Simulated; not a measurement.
Molecular dynamics of AlH4N

input.yaml

```yaml
crystal:
  periodic: [false, false, false]
  atoms:
    - { symbol: Al, position_ang: [0.394148, 0.502946, -0.282143] }
    - { symbol: "N", position_ang: [1.030352, 0.005694, 1.495613] }
    - { symbol: H, position_ang: [0.63601, -0.572491, 2.266887] }
    - { symbol: H, position_ang: [1.873018, 0.482455, 1.846551] }
    - { symbol: H, position_ang: [1.755901, -0.423339, 0.301067] }
    - { symbol: H, position_ang: [-1.154329, 0.004734, -0.321574] }
basis:
  gaussian: { orbitals: def2-SVP }
hamiltonian:
  xc: blyp
  dispersion: d4
md:
  timestep: 0.5
  n_steps: 200
  ensemble: nve
  temperature: 300.0
  initial_velocities: maxwell_boltzmann
  seed: 6957
```

Launched with:

```bash
$ dft run input.yaml --threads 1 --pin off --max-ram 2048MiB --backend cpu --events-out ev --progress --plain --runs-dir out
```

It starts at the highest image of a converged band. Of that band: Neighbouring images differ by up to 1.3 eV, so the band resolves the path poorly. A vibrational analysis at the climbing image gives one clearly imaginary mode, 1310i cm⁻¹: a first-order saddle point.

Output, in part (step lines, the closing report, with atoms numbered from 0):

```
md step     0: t =     0.00 fs  T =   300.0 K  F+E_penalty+E_count = -8146.02278800 eV  E_kin = 0.155112 eV  conserved = -8145.86767600 eV  (26 SCF iters)
[... lines left out ...]
Total energy: -8146.47731414 eV, -299.3775194141 hartree
Atom 0 at     0.146520     0.673273    -0.861719 Å, force    -0.224514     0.259285     0.795351 eV/Å
Atom 1 at     1.434417    -0.350075     2.346534 Å, force    -3.090041     1.012576    -1.122382 eV/Å
Atom 2 at     1.091567    -1.260912     2.164884 Å, force    -0.547527    -1.551131     0.047078 eV/Å
Atom 3 at     1.498729    -0.147960     3.298254 Å, force    -0.244237     0.324372     2.477808 eV/Å
Atom 4 at     2.315353    -0.284796     2.000029 Å, force     3.879223     0.190541    -1.681191 eV/Å
Atom 5 at    -0.781511     1.569518     0.319247 Å, force     0.227097    -0.235643    -0.516664 eV/Å
Dipole moment:     0.286943    -0.280168     0.288125 e Å
```

The steps, from the saved trajectory:

| time (fs) | T (K) | potential energy less start (eV) | conserved less start (meV/atom) |
| --- | --- | --- | --- |
| 0 | 300 | 0.000 | 0.00 |
| 3 | 206 | 0.049 | 0.06 |
| 6 | 149 | 0.079 | 0.08 |
| 9 | 257 | 0.023 | 0.06 |
| 12 | 599 | -0.153 | 0.19 |
| 15 | 1518 | -0.634 | -0.66 |
| 18 | 1717 | -0.735 | -0.38 |
| 21 | 1640 | -0.692 | 0.09 |
| 24 | 2028 | -0.894 | -0.01 |
| 27 | 2169 | -0.966 | 0.03 |
| 30 | 2507 | -1.147 | -0.88 |
| 33 | 1551 | -0.645 | 0.26 |
| 36 | 2180 | -0.979 | -1.11 |
| 39 | 1878 | -0.821 | -0.91 |
| 42 | 1193 | -0.460 | 0.23 |
| 45 | 1545 | -0.645 | -0.26 |
| 48 | 1230 | -0.476 | 0.82 |
| 51 | 1500 | -0.622 | -0.23 |
| 54 | 959 | -0.340 | 0.16 |
| 57 | 1370 | -0.559 | -0.89 |
| 60 | 1560 | -0.658 | -1.11 |
| 63 | 975 | -0.349 | 0.09 |
| 66 | 1416 | -0.579 | -0.38 |
| 69 | 1156 | -0.440 | 0.49 |
| 72 | 1355 | -0.547 | -0.15 |
| 75 | 1194 | -0.462 | 0.09 |
| 78 | 1423 | -0.581 | -0.10 |
| 81 | 1647 | -0.699 | -0.41 |
| 84 | 1072 | -0.399 | 0.05 |
| 87 | 1396 | -0.571 | -0.61 |
| 90 | 1349 | -0.546 | -0.51 |
| 93 | 1256 | -0.497 | -0.41 |
| 96 | 1075 | -0.400 | 0.08 |
| 99 | 1314 | -0.526 | -0.18 |

The run went to its last step. The conserved energy stayed within 1.3 meV per atom of its start (net change -0.29 meV per atom), so the integration is sound. The kinetic energy rose, since the run started high on the potential surface and went downhill. It ends in pieces (AlH + H3N), so much of that is their flight and rotation, not heat. A run of 0.1 ps of so small a system gives no equilibrium averages. The orbitals stay closed-shell, which can raise the energy where a bond breaks towards radicals; this wasn't checked here.

Between its relaxed ends the band would form N2–H5 and break Al1–H5. These pairs go: N2–H5 1.46 → 0.95 Å, Al1–H5 1.75 → 3.72 Å. In the last frame they stand as after the step (other bonds may differ from the relaxed reactants and products). Also parted: Al1–N2 1.95 → 3.61 Å. It ends as AlH + H3N. Pairs count as bonded within 1.25 times the sum of covalent radii (0.12 Å more for H–H).

Last frame:

```xyz
6
Properties=species:S:1:pos:R:3
Al 0.146 0.673 -0.862
N 1.434 -0.350 2.346
H 1.092 -1.261 2.165
H 1.499 -0.148 3.298
H 2.315 -0.285 2.000
H -0.781 1.569 0.319
```

Time of the run: 2.6 min on 1 thread of Arm Neoverse V2, with other jobs on the host, peak memory 0.093 GiB.
